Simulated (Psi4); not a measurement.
# H2S (hydrogen sulfide) at CCSD/aug-cc-pVTZ

Aim: the vertical singlet–triplet gap of H2S (hydrogen sulfide) at CCSD/aug-cc-pVTZ, from 2 runs. Input form: a Python script.

The results are computed with Psi4 1.11.

2 further runs of the same task are left out: 1 that didn't finish, 1 set aside as unsound or not needed.

## (1) The structure to begin with

H2S: 3 atoms, total charge 0, spin state singlet. SMILES: `S`. The shape is that of a PBE0-D4/def2-TZVP optimisation.

Bond lengths: S1–H2 1.341 Å, S1–H3 1.341 Å. Angles: H2–S1–H3 92.3°.

## (2) The energy at CCSD/aug-cc-pVTZ

Input file calc.py:

```python
import psi4

psi4.set_memory(1600000000)
psi4.set_num_threads(1)
psi4.core.set_output_file('output.dat', False)

mol = psi4.geometry("""
0 1
S      0.495500    -0.280600     0.243900
H      0.097900     0.997700     0.162400
H     -0.593400    -0.717100    -0.406300
units angstrom
symmetry c1
no_reorient
no_com
""")

psi4.set_options({
    'basis': 'aug-cc-pVTZ',
    'reference': 'rhf',
    'puream': True,
    'e_convergence': 1e-09,
    'd_convergence': 1e-08,
    'scf_type': 'pk',
    'num_frozen_docc': 5,
})

e, wfn = psi4.energy("ccsd", return_wfn=True)
print(f'ccsd energy: {e:.10f} Eh')
for k, v in sorted(psi4.core.scalar_variables().items()):
    print(f'{k:45s} {v:18.10f}')
```

On the command line:

```bash
$ python calc.py
```

output.dat:

```text
[...]
  Running in c1 symmetry.
[...]
  Nuclear repulsion =   12.899079478906824
[...]
  Multiplicity = 1
[...]
  Nalpha       = 9
  Nbeta        = 9
[...]
    Number of basis functions: 96
[...]
   @RHF iter   1:  -398.67932702853972   -2.64811e-01   2.23923e-03 DIIS/ADIIS
[...]
   @RHF iter  10:  -398.71378913261248   -2.10321e-12   2.04145e-09 DIIS
[...]
    Orbital Energies [Eh]
    ---------------------
    Doubly Occupied:
       1A    -91.967428     2A     -8.969399     3A     -6.650676
       4A     -6.649907     5A     -6.648624     6A     -0.981172
       7A     -0.588736     8A     -0.501288     9A     -0.385458
[...]
  @RHF Final Energy:  -398.71378913261248
   => Energetics <=
    Nuclear Repulsion Energy =             12.8990794789068239
    One-Electron Energy =                -576.5403593582252597
    Two-Electron Energy =                 164.9274907467059563
    Total Energy =                       -398.7137891326124191
[...]
 Multipole Moments:
 ------------------------------------------------------------------------------------
     Multipole            Electronic (a.u.)      Nuclear  (a.u.)        Total (a.u.)
 ------------------------------------------------------------------------------------
 L = 1.  Multiply by 2.5417464519 to convert [e a0] to [Debye]
 Dipole X            :        -14.3887754           14.0453894           -0.3433859
 Dipole Y            :          8.1483332           -7.9538573            0.1944759
 Dipole Z            :         -7.0825860            6.9135630           -0.1690230
 Magnitude           :                                                    0.4293059
[...]
      * MP2 total energy                      = -398.908793014550952
[...]
      * CCSD total energy                     = -398.932279523460920
```

Standard output:

```text
ccsd energy: -398.9322795235 Eh
CC D1 DIAGNOSTIC                                    0.0170602250
CC D2 DIAGNOSTIC                                    0.1591389437
CC NEW D1 DIAGNOSTIC                                0.0170602250
CC T1 DIAGNOSTIC                                    0.0098717255
CCSD CORRELATION ENERGY                            -0.2184903908
CCSD DOUBLES ENERGY                                -0.2184903908
CCSD ITERATIONS                                    15.0000000000
CCSD OPPOSITE-SPIN CORRELATION ENERGY              -0.1790983032
CCSD SAME-SPIN CORRELATION ENERGY                  -0.0393920876
CCSD SINGLES ENERGY                                 0.0000000000
CCSD TOTAL ENERGY                                -398.9322795235
CURRENT CORRELATION ENERGY                         -0.2184903908
CURRENT ENERGY                                   -398.9322795235
CURRENT REFERENCE ENERGY                         -398.7137891326
DD SOLVATION ENERGY                                 0.0000000000
HF KINETIC ENERGY                                 398.6657944142
HF POTENTIAL ENERGY                              -797.3795835469
HF TOTAL ENERGY                                  -398.7137891326
HF VIRIAL RATIO                                     2.0001203884
MP2 CORRELATION ENERGY                             -0.1950038819
MP2 DOUBLES ENERGY                                 -0.1950038819
MP2 OPPOSITE-SPIN CORRELATION ENERGY               -0.1549837145
MP2 SAME-SPIN CORRELATION ENERGY                   -0.0400201675
MP2 SINGLES ENERGY                                 -0.0000000000
MP2 TOTAL ENERGY                                 -398.9087930146
NUCLEAR REPULSION ENERGY                           12.8990794789
ONE-ELECTRON ENERGY                              -576.5403593582
PCM POLARIZATION ENERGY                             0.0000000000
PE ENERGY                                           0.0000000000
SCF ITERATION ENERGY                             -398.7137891326
SCF ITERATIONS                                     10.0000000000
SCF TOTAL ENERGY                                 -398.7137891326
TWO-ELECTRON ENERGY                               164.9274907467
```

It took 15 s on 1 thread of Intel Xeon Platinum 8375C at 2.90GHz (Ice Lake), shared host; peak memory 1.1 GiB.

## (3) The triplet, same level

Input file h2s.xyz:

```xyz
3
H2S
S      0.495500    -0.280600     0.243900
H      0.097900     0.997700     0.162400
H     -0.593400    -0.717100    -0.406300
```

Input file run.py:

```python
import psi4

psi4.set_memory(1600000000)
psi4.set_num_threads(1)
psi4.set_output_file('h2s.out', False)

with open('h2s.xyz') as f:
    atoms = ''.join(f.readlines()[2:])
molecule = psi4.geometry('0 3\n' + atoms + 'symmetry c1\nno_reorient\nno_com')

options = {'basis': 'aug-cc-pVTZ', 'reference': 'uhf', 'puream': True, 'e_convergence': 1e-09, 'd_convergence': 1e-08, 'scf_type': 'pk', 'num_frozen_docc': 5, 'maxiter': 100}
psi4.set_options(options)

result, w = psi4.energy('ccsd', molecule=molecule, return_wfn=True)
print('E =', round(result, 9))
```

On the command line:

```bash
$ python run.py
```

h2s.out:

```text
[...]
  Running in c1 symmetry.
[...]
  Nuclear repulsion =   12.899079478906824
[...]
  Multiplicity = 3
[...]
  Nalpha       = 10
  Nbeta        = 8
[...]
    Number of basis functions: 96
[...]
   @UHF iter   1:  -398.48692570211313   -7.24095e-02   1.83317e-03 DIIS/ADIIS
[...]
   @UHF iter  20:  -398.52125293221610    1.41370e-10   5.42844e-09 DIIS
[...]
   @S^2 Observed:                2.015070922E+00
[...]
    Orbital Energies [Eh]
    ---------------------
    Alpha Occupied:
       1A    -92.124815     2A     -9.128078     3A     -6.821117
       4A     -6.802512     5A     -6.801984     6A     -1.150422
       7A     -0.696826     8A     -0.628975     9A     -0.591504
      10A     -0.150630
    Alpha Virtual:
      11A      0.029026    12A      0.055159    13A      0.058892
      14A      0.059458    15A      0.075193    16A      0.118125
      17A      0.141044    18A      0.166298    19A      0.175898
      20A      0.179064    21A      0.259397    22A      0.283751
      23A      0.310702    24A      0.319898    25A      0.328048
[...]
  @UHF Final Energy:  -398.52125293221610
   => Energetics <=
    Nuclear Repulsion Energy =             12.8990794789068239
    One-Electron Energy =                -574.0393114570980515
    Two-Electron Energy =                 162.6189790459750952
    Total Energy =                       -398.5212529322161004
  UHF NO Occupations:
  HONO-2 :    8  A 1.9936435
  HONO-1 :    9  A 1.0000000
[...]
 Multipole Moments:
 ------------------------------------------------------------------------------------
     Multipole            Electronic (a.u.)      Nuclear  (a.u.)        Total (a.u.)
 ------------------------------------------------------------------------------------
 L = 1.  Multiply by 2.5417464519 to convert [e a0] to [Debye]
 Dipole X            :        -13.4780287           14.0453894            0.5673607
 Dipole Y            :          7.6144571           -7.9538573           -0.3394002
 Dipole Z            :         -6.6362545            6.9135630            0.2773085
 Magnitude           :                                                    0.7169314
[...]
      * MP2 total energy                      = -398.690918479434117
[...]
      * CCSD total energy                     = -398.717437663408646
```

Standard output:

```text
E = -398.717437663
```

Wall time 41 s (1 thread of Intel Xeon Platinum 8375C at 2.90GHz (Ice Lake), shared host); peak memory 1.1 GiB.

## (4) What came out

At CCSD/aug-cc-pVTZ, 5 core orbitals frozen:

| quantity | value |
| --- | --- |
| singlet: total energy | -398.93228 Eh |
| singlet: HOMO energy (Hartree–Fock orbitals) | -10.49 eV |
| singlet: LUMO energy (Hartree–Fock orbitals) | 0.78 eV |
| singlet: HOMO–LUMO gap (Hartree–Fock orbitals) | 11.27 eV |
| singlet: correlation energy (5 core orbitals frozen) | -218.5 mEh |
| singlet: T1 diagnostic | 0.010 |
| triplet: total energy | -398.71744 Eh |
| triplet: HOMO energy (Hartree–Fock orbitals) (highest over α and β) | -4.10 eV |
| triplet: LUMO energy (Hartree–Fock orbitals) (lowest over α and β) | -2.32 eV |
| triplet: correlation energy (5 core orbitals frozen) | -196.2 mEh |
| triplet: ⟨S²⟩ of the reference determinant | 2.015 |
| triplet: T1 diagnostic | 0.040 |
| vertical energy of the triplet above the singlet | 5.846 eV |

In words: At this shape the triplet lies 5.85 eV (564 kJ/mol) above the singlet.
